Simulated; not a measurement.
Input file:

```yaml
crystal:
  periodic: [false, false, false]
  atoms:
    - {symbol: S, position_ang: [0.007788, 0.002735, -0.063510]}
    - {symbol: H, position_ang: [0.985968, 0.023263, 0.679639]}
    - {symbol: H, position_ang: [-0.669013, 0.966140, 0.661317]}
    - {symbol: H, position_ang: [-0.564724, -1.076417, 0.679451]}
basis:
  gaussian: {orbitals: def2-SVPD}
total_charge: 1
correlation: {active_space: {ras: {orbitals: [4, 0, 42], electrons: 8, max_holes: 2, max_particles: 2}, fixed_orbitals: true}}
scf: {lower_state_search: full}
```

```sh
$ dft run in.yaml --threads 1 --pin off --events-out ev --progress --plain --max-ram 2393MiB
```

Roughly how long does this take on 1 thread of Intel Xeon, shared host, and how much host memory?

3 s wall and 0.12 GiB.

```
486 factors; integrals over basis functions are off by at most 9.6e-4 eV
mean field evaluation 1: about -10852.0172 eV, gradient 1.6e1 eV
mean field evaluation 2: about -10852.0182 eV, gradient 1.6e1 eV
mean field evaluation 4: about -10852.9520 eV, gradient 1.4e0 eV
mean field evaluation 8: about -10852.9682 eV, gradient 2.2e-4 eV
mean field -10852.96820161 eV, -398.8392250030 hartree, gradient 2.5e-6 eV, S^2 0.000000; 0 other end points of the search recorded, 0 dependent functions left out
reference -10852.96820161 eV, -398.8392250030 hartree; 9, 9 occupied and 42, 42 virtual orbitals, 486 factors
state -10857.62123277 eV, -399.0102207445 hartree
Total energy: -10857.62123277 eV, -399.0102207445 hartree
```
